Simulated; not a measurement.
Born–Oppenheimer molecular dynamics of CH6BCl (9 atoms, charge 0, multiplicity 1). It starts at the highest image of a converged band, a first-order saddle point between two minima.

Theory: RKS CAM-B3LYP/6-31G*.

| Property | Result |
| --- | --- |
| ensemble | NVE (velocity Verlet) |
| time step | 0.5 fs |
| steps asked | 200 |
| starting velocities drawn for | 300 K |
| seed | 6706 |

Frames 5 fs apart, positions in Å, forces in eV/Å.

Velocities at 10 fs (Å/ps):

```
B -1.17 -0.20 -2.97
C -0.86 -5.26 -1.81
H -16.23 -8.07 3.49
H -1.18 -3.70 19.89
H 19.89 -9.36 -1.53
H -4.51 0.68 -8.68
H 3.41 2.08 -0.19
Cl 0.43 2.00 1.73
H 6.39 12.82 -20.54
```

```xyz
9
Properties=species:S:1:pos:R:3:forces:R:3 time_fs=10 energy_less_start_eV=0.130 T=157
B -0.054 -0.256 0.264 0.20 -0.22 -1.02
C -0.017 -0.012 1.881 0.08 0.50 1.09
H -0.993 -0.039 2.337 -0.38 0.00 0.37
H 0.723 -0.445 2.547 0.26 -0.04 0.40
H 0.287 1.029 1.764 0.10 0.13 -0.06
H 1.039 -0.133 -0.192 -0.17 -0.03 -0.25
H -1.043 0.257 -0.174 0.17 -0.39 -0.06
Cl -0.288 -2.405 0.345 -0.06 -0.02 -0.48
H 0.037 -1.209 1.310 -0.20 0.08 0.01
9
Properties=species:S:1:pos:R:3:forces:R:3 time_fs=15 energy_less_start_eV=0.129 T=158
B -0.056 -0.260 0.237 0.37 -0.65 -0.98
C -0.022 -0.034 1.891 0.20 0.69 1.98
H -1.030 -0.065 2.349 0.56 0.29 -0.27
H 0.697 -0.455 2.630 -0.31 0.00 -0.49
H 0.374 0.985 1.753 -0.39 -0.08 0.03
H 1.006 -0.130 -0.262 0.12 0.05 -0.12
H -1.030 0.234 -0.186 -0.39 -0.05 -0.11
Cl -0.287 -2.395 0.351 -0.17 -0.33 -0.94
H 0.055 -1.140 1.256 0.02 0.08 0.90
9
Properties=species:S:1:pos:R:3:forces:R:3 time_fs=20 energy_less_start_eV=-0.044 T=349
B -0.053 -0.280 0.188 -0.41 -1.64 -0.76
C -0.022 -0.041 1.934 0.30 1.14 0.74
H -1.013 -0.028 2.333 -0.67 0.24 0.26
H 0.643 -0.480 2.657 0.52 -0.15 0.62
H 0.390 0.941 1.745 0.02 0.35 -0.08
H 0.991 -0.115 -0.353 0.04 0.11 0.26
H -1.078 0.185 -0.211 0.21 -0.08 0.29
Cl -0.286 -2.388 0.351 -0.09 0.00 -1.09
H 0.072 -1.044 1.371 0.07 0.04 -0.25
9
Properties=species:S:1:pos:R:3:forces:R:3 time_fs=25 energy_less_start_eV=-0.278 T=608
B -0.056 -0.336 0.123 -0.30 -2.17 -0.12
C -0.017 -0.024 1.999 0.04 1.27 1.83
H -1.066 0.057 2.350 0.78 -0.12 -0.12
H 0.654 -0.503 2.767 -0.55 0.83 -0.24
H 0.399 0.950 1.727 0.06 -0.19 0.14
H 0.986 -0.078 -0.389 -0.03 -0.01 0.30
H -1.099 0.126 -0.183 0.00 0.16 0.13
Cl -0.286 -2.380 0.344 0.03 0.30 -1.29
H 0.105 -0.964 1.435 -0.02 -0.08 -0.65
9
Properties=species:S:1:pos:R:3:forces:R:3 time_fs=30 energy_less_start_eV=-0.694 T=1068
B -0.067 -0.437 0.055 -0.53 -1.53 -0.01
C -0.008 0.016 2.092 0.64 0.67 -0.85
H -1.032 0.127 2.363 -0.76 -0.03 0.25
H 0.594 -0.382 2.879 0.50 -0.20 0.86
H 0.423 0.945 1.738 0.05 0.30 0.19
H 0.975 -0.044 -0.360 -0.03 -0.25 0.03
H -1.112 0.095 -0.122 0.10 0.03 -0.07
Cl -0.285 -2.371 0.328 0.07 0.25 -1.48
H 0.132 -0.867 1.401 -0.06 0.76 1.08
9
Properties=species:S:1:pos:R:3:forces:R:3 time_fs=35 energy_less_start_eV=-1.113 T=1530
B -0.089 -0.573 -0.014 -0.51 -0.25 -0.19
C 0.010 0.075 2.186 -0.21 2.15 2.71
H -1.071 0.184 2.413 0.76 -0.02 -0.12
H 0.579 -0.253 3.098 -0.49 0.28 -0.75
H 0.452 0.993 1.797 -0.19 0.17 0.29
H 0.954 -0.072 -0.320 -0.08 -0.52 -0.13
H -1.101 0.067 -0.077 0.19 -0.27 -0.22
Cl -0.285 -2.359 0.302 0.08 -0.04 -1.11
H 0.162 -0.696 1.512 0.44 -1.52 -0.47
9
Properties=species:S:1:pos:R:3:forces:R:3 time_fs=40 energy_less_start_eV=-1.401 T=1849
B -0.121 -0.711 -0.087 0.23 2.09 -0.15
C 0.029 0.165 2.314 0.64 -0.43 -0.86
H -1.028 0.240 2.450 -0.75 0.09 0.08
H 0.504 -0.087 3.235 0.42 -0.07 0.94
H 0.448 1.086 1.913 -0.02 0.06 -0.01
H 0.925 -0.212 -0.316 0.30 -0.26 -0.36
H -1.064 -0.009 -0.083 -0.46 0.02 -0.29
Cl -0.283 -2.350 0.269 -0.31 -2.63 -0.41
H 0.262 -0.703 1.647 -0.05 1.14 1.06
9
Properties=species:S:1:pos:R:3:forces:R:3 time_fs=45 energy_less_start_eV=-1.443 T=1896
B -0.149 -0.803 -0.164 0.54 4.21 -0.82
C 0.055 0.256 2.443 -0.74 1.13 2.31
H -1.057 0.309 2.497 0.77 -0.18 -0.06
H 0.464 0.097 3.478 -0.45 0.45 -0.73
H 0.437 1.191 2.033 0.12 -0.10 -0.07
H 0.949 -0.409 -0.391 -0.05 0.26 -0.27
H -1.106 -0.092 -0.155 0.04 -0.01 -0.23
Cl -0.284 -2.358 0.234 -0.65 -4.79 0.79
H 0.386 -0.592 1.923 0.41 -0.97 -0.92
9
Properties=species:S:1:pos:R:3:forces:R:3 time_fs=50 energy_less_start_eV=-1.695 T=2174
B -0.165 -0.811 -0.258 0.73 1.72 -0.63
C 0.076 0.358 2.602 1.14 -0.67 -0.94
H -0.995 0.343 2.529 -0.65 -0.17 -0.11
H 0.363 0.358 3.638 0.17 -0.05 0.59
H 0.451 1.276 2.137 0.02 -0.12 -0.03
H 0.965 -0.543 -0.530 -0.28 0.74 -0.18
H -1.154 -0.164 -0.281 0.06 0.39 -0.14
Cl -0.289 -2.397 0.203 -0.57 -2.99 0.75
H 0.543 -0.548 2.099 -0.62 1.15 0.69
9
Properties=species:S:1:pos:R:3:forces:R:3 time_fs=55 energy_less_start_eV=-1.855 T=2351
B -0.167 -0.780 -0.366 -0.15 -1.03 -0.11
C 0.107 0.456 2.755 -1.45 1.59 0.79
H -0.985 0.342 2.550 0.76 0.07 0.23
H 0.269 0.616 3.847 -0.05 -0.38 -0.75
H 0.470 1.342 2.232 -0.06 0.19 -0.02
H 0.929 -0.515 -0.713 0.05 0.56 -0.02
H -1.179 -0.159 -0.440 0.23 0.18 0.07
Cl -0.298 -2.455 0.176 -0.14 0.26 0.02
H 0.628 -0.368 2.367 0.82 -1.44 -0.20
9
Properties=species:S:1:pos:R:3:forces:R:3 time_fs=60 energy_less_start_eV=-1.749 T=2234
B -0.170 -0.768 -0.476 0.00 -1.58 0.03
C 0.126 0.571 2.912 1.52 -1.05 -1.21
H -0.879 0.345 2.606 -0.64 -0.14 0.01
H 0.177 0.800 3.963 0.01 0.00 0.50
H 0.476 1.434 2.328 0.01 -0.14 0.17
H 0.886 -0.368 -0.892 -0.20 -0.32 0.37
H -1.161 -0.113 -0.582 0.00 -0.21 0.28
Cl -0.308 -2.512 0.150 0.20 2.11 -0.67
H 0.787 -0.334 2.656 -0.90 1.32 0.53
9
Properties=species:S:1:pos:R:3:forces:R:3 time_fs=65 energy_less_start_eV=-1.573 T=2040
B -0.174 -0.790 -0.585 -0.45 -1.66 0.65
C 0.159 0.675 3.054 -1.78 0.79 0.70
H -0.836 0.336 2.687 0.57 0.19 0.30
H 0.076 0.974 4.120 -0.12 0.05 -0.61
H 0.489 1.514 2.450 0.21 0.15 -0.07
H 0.819 -0.287 -0.996 0.42 -0.65 0.20
H -1.145 -0.112 -0.663 -0.34 -0.39 0.26
Cl -0.317 -2.555 0.120 0.36 2.71 -1.09
H 0.835 -0.128 3.029 1.11 -1.19 -0.34
```

Of the whole run (100 fs, mean temperature of the second half 2247 K): The conserved energy stayed within 0.14 meV per atom of its start (net change 0.0023 meV per atom), so the integration is sound. The kinetic energy rose, since the run started high on the potential surface and went downhill. It ends in pieces (BClH2 + CH4), so much of that is their flight and rotation, not heat. A run of 0.1 ps of so small a system gives no equilibrium averages. The orbitals stay closed-shell, which can raise the energy where a bond breaks towards radicals; this wasn't checked here.

Run time: 4 min on 2 threads of Arm Neoverse V1, with other jobs on the host, peak memory 0.12 GiB.
